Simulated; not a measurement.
2H WS2

Method: PBE-D4 (PAW).

Cell: relaxed at this level.

| Item | Result |
|---|---|
| interlayer binding energy | 28.4 meV/Å² |
| layer repeat distance | 6.098 Å |
| gap between the layers | 2.948 Å |

Spin–orbit coupling is not included.

Computing time: around 90 core-seconds (rough).
